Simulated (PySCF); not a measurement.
Method: core-valence-separated Tamm–Dancoff BHandHLYP/aug-pcX-1 (pcseg-1 on H) in PySCF, non-relativistic, gas phase, PBE0-D3(BJ)/def2-SVP geometry. Absolute energies from this functional tend to lie a few eV below measured edges; no shift was applied.

Main lines of an unknown, eV (oscillator strength): C K: 283.5 (0.065), 283.7 (0.047), 283.7 (0.116), 286.3 (0.018), 286.4 (0.016); O K: 533.0 (0.010), 533.5 (0.033), 533.9 (0.004), 535.0 (0.018), 535.2 (0.006). Listed: the first five lines at most of each edge with a tenth or more of its strongest line's intensity; roots within 0.03 eV on the same or equivalent atoms are summed. Only the lowest roots were sought, and the top ones are left out.

Problem. Which candidate gives them?
A. `C1CCC(=O)C=1`
B. `C#CC1COC1`
C. `C1=COC=CC1`
D. `Cc1ccoc1`

Solution. B. 

- `C#CC1COC1`: C K: 283.5 (0.065), 283.7 (0.047), 283.7 (0.116), 286.3 (0.018), 286.4 (0.016); O K: 533.0 (0.010), 533.5 (0.033), 533.9 (0.004), 535.0 (0.018), 535.2 (0.006). First C line listed at 283.5 eV, hole on the terminal alkyne carbon (1s→π*); first O line listed at 533.0 eV, hole on the cyclic ether oxygen.
- `Cc1ccoc1`: C K: 283.6 (0.047), 283.8 (0.065), 284.4 (0.062), 284.5 (0.063), 285.8 (0.016); O K: 532.9 (0.032), 536.2 (0.006), 536.3 (0.005), 536.6 (0.003), 537.0 (0.011). First C line listed at 283.6 eV, hole on the aromatic CH carbon (1s→π*); first O line listed at 532.9 eV, hole on the furan-type oxygen.
- `O=C1C=CCC1`: C K: 282.2 (0.066), 282.5 (0.045), 283.5 (0.075), 285.8 (0.019), 285.8 (0.014); O K: 528.5 (0.046). First C line listed at 282.2 eV, hole on the alkene CH carbon (1s→π*); first O line listed at 528.5 eV, hole on the ketone oxygen (1s→π*).
- `C1=COC=CC1`: C K: 283.1 (0.113), 284.4 (0.134), 285.6 (0.031), 286.5 (0.029), 287.2 (0.046); O K: 534.4 (0.025), 535.5 (0.012). First C line listed at 283.1 eV, hole on the alkene CH carbon; first O line listed at 534.4 eV, hole on the cyclic ether oxygen.

One conformer each; other structures than these candidates weren't tested.

Cost: 4 timed runs behind this (inputs of 12 atoms) took 16 to 29 s of wall time each, on one thread of Arm Neoverse V1 (where recorded). Some hosts were shared with other jobs.
